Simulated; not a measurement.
# CSO (singlet): wave-function methods side by side at distance O2–S3 = 1.515 Å, cc-pVDZ

An exercise on one series of results from a longer session: the logs are not shown, and one member is left open.

Method: cc-pVDZ, core rule «outside noble gas», up to 7 orbitals frozen; program: unnamed code, Gaussian basis.

The runs, in order: UHF; CCSD(T) on RHF; BCCD(T) on RHF; CISD; CCSDT(Q) on RHF; CASSCF and MRCISD+Q, 2 electrons in 2 orbitals; CASSCF and NEVPT2, 2 electrons in 2 orbitals.

25 further runs of the same task are left out: 10 for a known fault of the program, 1 for a mislabelled method, 13 that didn't finish, 1 set aside as unsound or not needed.

**What is computed**

The geometry derives from a PBE0/def2-TZVP stationary point (not a proven minimum). One bond is set to the value named and the two fragments are kept rigid.

3 atoms, charge 0, spin multiplicity 1.

Atoms are counted from 1 here; the program's logs count them from 0.

Bond lengths: C1–O2 1.148 Å, O2–S3 1.515 Å. Angles: C1–O2–S3 180.0°.

Coordinates:

```mol
COS
  3D, bonds by distance, orders not assigned

  3  2  0  0  0  0  0  0  0  0999 V2000
    0.0000    0.0000   -1.2701 C   0  0
    0.0000    0.0000   -0.1224 O   0  0
    0.0000    0.0000    1.3926 S   0  0
  1  2  8  0
  2  3  8  0
M  END
```

Set-up of the first run:

The input, in.yaml:

```yaml
crystal:
  periodic: [false, false, false]
  atoms:
    - {symbol: C, position_ang: [0.000000, 0.000000, -1.270133]}
    - {symbol: O, position_ang: [0.000000, 0.000000, -0.122433]}
    - {symbol: S, position_ang: [0.000000, 0.000000, 1.392567]}
basis:
  gaussian: {orbitals: cc-pVDZ}
magnetization: {spin_polarized: true, initial_magnetization: 0}
hamiltonian: {xc: hf}
output: {orbitals: {seedname: orbitals}}
```

Started as:

```sh
$ dft run in.yaml --threads 1 --pin off --events-out ev --progress --plain --max-ram 2393MiB
```

Among the steps run: UHF; CCSD(T) on RHF; BCCD(T) on RHF; CISD; CCSDT(Q) on RHF; CASSCF and MRCISD+Q, 2 electrons in 2 orbitals; CASSCF and NEVPT2, 2 electrons in 2 orbitals.

One of the session's tables, all rows but one given; the rest of the session is left out.

```
       method  from RCCSDT(Q) (kcal/mol)
          RHF                    +287.58
         RMP2                     +25.63
         CISD                     +44.36
        RCCSD                     +14.13
     RCCSD(T)                      +1.98
      BCCD(T)                      +1.88
       RCCSDT                          ?
    RCCSDT(Q)                          0
  CASSCF pair                    +274.14
  NEVPT2 pair                     +28.67
  MRCISD pair                     +40.88
MRCISD+Q pair                      +9.37
```

**Question.** Estimate the row for RCCSDT.

**Answer.** from RCCSDT(Q) (kcal/mol): +1.51. In the column «from RCCSDT(Q) (kcal/mol)» it lies between RCCSDT(Q) (0) and BCCD(T) (+1.88).

Among the levels timed on like hardware and quicker than the yardstick, those that no quicker one beats, quickest first: RCCSD(T) (0.63 s, +1.98 kcal/mol); BCCD(T) (0.72 s, +1.88 kcal/mol).

Run times: 7 timed runs behind this (inputs of 3 atoms) took 0.63 to 14 s of wall time each (median 1 s), on one thread of Arm Neoverse V1. Among them: CCSD(T)/cc-pVDZ, 0.63 s; BCCD(T)/cc-pVDZ, 0.72 s; CCSDT(Q)/cc-pVDZ, 14 s. Each time covers all that its run computed. The hosts were shared, so the times are rough. The program was a development build.
